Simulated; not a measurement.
The same path of H3P + H5NSi (11 atoms, charge 0, multiplicity 1) was run twice with different band settings. Lost on the way: Si1–N2, H6–P7. Made: Si1–P7, N2–H6.

All numbers below come from an electronic-structure code, RKS PBE-D4/def2-SVP.

Relaxed end points:

```xyz
11
Properties=species:S:1:pos:R:3
Si -1.258 -1.078 1.082
N 0.392 -0.507 0.912
H -2.115 0.115 1.402
H -1.504 -2.115 2.158
H -1.659 -1.688 -0.233
H 0.517 1.041 -0.947
P 0.602 1.917 -2.096
H 0.789 0.055 1.671
H 1.097 -1.168 0.572
H 1.840 2.504 -1.644
H 1.300 0.925 -2.877
```

```xyz
11
Properties=species:S:1:pos:R:3
Si -1.508 -0.562 -0.253
N 1.849 0.269 1.477
H -1.847 0.140 1.034
H -0.616 -1.736 0.062
H -2.777 -1.076 -0.875
H 2.318 0.757 0.703
P -0.553 0.973 -1.642
H 1.036 0.849 1.724
H 1.464 -0.595 1.074
H 0.620 1.017 -0.801
H 0.014 -0.036 -2.502
```

Common settings: movable images 7; spring 5.0 eV/Å²; start path through a guess of the saddle point; force threshold 0.05 eV/Å; iteration limit 60; end points relaxed.

| run | climbing image | optimiser |
| --- | --- | --- |
| 1 | yes | quadratic models (default) |
| 2 | from the first iteration | fire |

**Question.** What does each run give, and how far can it be trusted?

**Answer.** Run 1: converged after 17 iterations, highest image 1.318 eV above the first end. A vibrational analysis at the climbing image gives one clearly imaginary mode, 390i cm⁻¹: a first-order saddle point.
Run 2: not converged after 60 iterations, highest image 1.313 eV above the first end. The band didn't meet its force threshold, so its energies are provisional: the largest band force was still 0.20 eV/Å, and over the last iterations the top stayed at 1.31 eV.
The orbitals stay closed-shell, which can raise the energy where a bond breaks towards radicals; this wasn't checked here.

Time and hardware: 5 timed runs behind this (1 unconverged or failed) lasted 15 s to 4.4 min of wall time each (median 33 s), on 2 threads of Intel Xeon Platinum 8488C (Sapphire Rapids). Of these: PBE-D4/def2-SVP relaxation (2 runs, 11 atoms), 15 to 16 s each; PBE-D4/def2-SVP vibrational analysis, 33 s; PBE-D4/def2-SVP path search (11 atoms), 83 s. Each time covers all that its run computed. The hosts were shared, so the times are rough. The program was a development build.
